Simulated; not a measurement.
Input for the program: R-B97M-V/def2-TZVPPD on CH5N (SMILES CN). Files ending in .json are basis or fitting sets from the Basis Set Exchange.

Input:
```yaml
crystal:
  periodic: [false, false, false]
  atoms:
    - {symbol: C, position_ang: [0.47781076, 0.06920795, 3.80522916]}
    - {symbol: N, position_ang: [-0.90559120, -0.33814069, 3.56260675]}
    - {symbol: H, position_ang: [0.64764441, 1.04815618, 3.35455613]}
    - {symbol: H, position_ang: [1.15043878, -0.63287892, 3.31035496]}
    - {symbol: H, position_ang: [0.76661628, 0.12775940, 4.86320861]}
    - {symbol: H, position_ang: [-1.55356649, 0.30710517, 3.99773910]}
    - {symbol: H, position_ang: [-1.08717260, -1.25281805, 3.95748748]}
basis:
  gaussian:
    orbitals: def2-TZVPPD.json
hamiltonian:
  xc: {name: B97M-V}
scf: {lower_state_search: off}
```

The log:

```
WARN dft: RAYON_NUM_THREADS=2 ignored (pool sized by the plan → 2); use --threads N
Functional definition: B97M-V
these checks for a lower state are left out or cut short: stability, starts, cluster_reference, orbital_swaps, neighbouring_geometries, increment
integrals: 0.04 GiB planned
648 factors; their error is unknown
mean field: 0.57 GiB planned
mean field evaluation 1: about -2601.6663 eV, gradient 5.9e1 eV
mean field evaluation 2: about -2588.3316 eV, gradient 9.3e1 eV
mean field evaluation 4: about -2609.1384 eV, gradient 5.6e0 eV
mean field evaluation 8: about -2609.2087 eV, gradient 2.2e-2 eV
mean field evaluation 16: about -2609.1854 eV, gradient 4.4e-5 eV
mean field -2609.18535442 eV, -95.8857932055 hartree, gradient 3.4e-6 eV, S^2 0.000000; 0 other end points of the search recorded, 0 dependent functions left out
reference -2609.18540376 eV, -95.8857950188 hartree; 9, 9 occupied and 150, 150 virtual orbitals, 648 factors
Total energy: -2609.18540376 eV, -95.8857950188 hartree
Checks for a lower state left out: stability, starts, cluster_reference, orbital_swaps, neighbouring_geometries, increment
```

The run converged.

Cost: about 2.3 core-seconds (a rough figure).
